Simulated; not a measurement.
# GaC₂, doublet in cc-pVDZ: errors against RCCSDT(Q)

Geometry: displaced at random from a stationary point.

```csv
atom,x (Å),y (Å),z (Å)
C,0.0844,0.0052,1.4750
Ga,-0.0805,0.0136,-1.7169
C,-0.0039,-0.0188,0.2418
```

Basis cc-pVDZ. Correlated methods freeze the noble-gas cores and the filled d shells of p-block atoms, which leaves 11 electrons in 39 orbitals. Prefix R: restricted or restricted open-shell reference; prefix U: unrestricted. Active spaces: frontier = (9e, 9o) about the gap. No spin–orbit coupling is included, and no scalar relativity.

Full CI isn't at hand for all of this; RCCSDT(Q) serves as the reference, and is uncertain by the last step of the cluster series or more. The frozen core follows each run's orbitals, which can shift R against U totals by a few meV for light atoms and by up to 0.1 eV past Ca.

```
UHF ⟨S²⟩                          : 1.235
T1 diagnostic (RCCSD)             : 0.0575
largest doubles amplitude (RCCSD) : 0.085
```

```json
{"level": "RMP2", "E − E(RHF) (eV)": "-7.3052"}
{"level": "RCCSD", "E − E(RHF) (eV)": "-8.0478"}
{"level": "RCCSD(T)", "E − E(RHF) (eV)": "-8.4858"}
```

Task: Estimate how far RCCSDT(Q) in cc-pVDZ lies from RCCSD(T). The table doesn't fix it; the size of (T) and the diagnostics are the guide.

Result: RCCSDT(Q) in cc-pVDZ lies 2.36 kcal/mol below RCCSD(T), which is 23 % of the (T) step (-10.10 kcal/mol). T1 is raised, but (T) still catches most of what CCSD lacks. The miss exceeds 1 kcal/mol.

The other levels:

```json
{"level": "BCCD(T)", "E − E(RCCSDT(Q)) (kcal/mol)": "2.02", "share of correlation (%)": "98.98", "wall time": "21 s"}
{"level": "RCCSDT", "E − E(RCCSDT(Q)) (kcal/mol)": "1.01", "share of correlation (%)": "99.49", "wall time": "–"}
{"level": "CASSCF (frontier space)", "E − E(RCCSDT(Q)) (kcal/mol)": "111.28", "share of correlation (%)": "43.81", "wall time": "–"}
{"level": "NEVPT2 (frontier space)", "E − E(RCCSDT(Q)) (kcal/mol)": "29.20", "share of correlation (%)": "85.26", "wall time": "24 s"}
{"level": "MRCISD (frontier space)", "E − E(RCCSDT(Q)) (kcal/mol)": "12.12", "share of correlation (%)": "93.88", "wall time": "–"}
{"level": "MRCISD+Q (frontier space)", "E − E(RCCSDT(Q)) (kcal/mol)": "2.87", "share of correlation (%)": "98.55", "wall time": "27 s"}
```

The correlation energy at RCCSDT(Q), counted from RHF, is -8.588 eV. That run took 54 s on 1 thread of Intel Xeon Platinum 8488C, shared host.

Run but not shown, since their state, orbitals or frozen core can't be matched to the reference's or they repeat it: UHF, UMP2, UCCSD, UCCSD(T), UCCSDT, UCCSDT(Q).

Times hold each run's SCF and search for its determinant on a shared host, so for small cases they say little of a method's own cost; they ran on 1 thread of Intel Xeon Platinum 8488C.
